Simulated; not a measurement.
Input file for the program: R-PBE/def2-TZVPPD on H2O (SMILES O) with ghost functions, monomers drawn apart or pushed together. Files ending in .json are basis or fitting sets from the Basis Set Exchange.

Input:
```yaml
crystal:
  periodic: [false, false, false]
  atoms:
    - {symbol: O, position_ang: [0.24599637, 0.28892396, -0.05210332]}
    - {symbol: H, position_ang: [0.38210262, -0.47114322, -0.62652152]}
    - {symbol: H, position_ang: [-0.54111725, 0.08411645, 0.46665587]}
basis:
  gaussian:
    orbitals: def2-TZVPPD.json
    ghost_atoms:
      - {symbol: F, position_ang: [0.66588098, -0.73259455, 4.07141479]}
      - {symbol: C, position_ang: [0.26943646, 0.41222901, 3.45245356]}
      - {symbol: F, position_ang: [-0.98285329, 0.19864575, 2.92760322]}
      - {symbol: H, position_ang: [0.94720929, 0.62929170, 2.62835797]}
      - {symbol: H, position_ang: [0.19174563, 1.20641399, 4.19543115]}
hamiltonian:
  xc: {name: PBE}
scf: {lower_state_search: off}
```

The head of its log:

```
WARN dft: RAYON_NUM_THREADS=1 ignored (pool sized by the plan → 1); use --threads N
Functional definition: PBE
these checks for a lower state are left out or cut short: stability, starts, cluster_reference, orbital_swaps, neighbouring_geometries, increment
integrals: 0.10 GiB planned
946 factors; their error is unknown
mean field: 0.87 GiB planned
mean field evaluation 1: about -2072.8549 eV, gradient 6.0e1 eV
mean field evaluation 2: about -2042.5614 eV, gradient 1.3e2 eV
```

**Question.** What total energy does the run end on?

**Answer.** -76.3836 hartree.
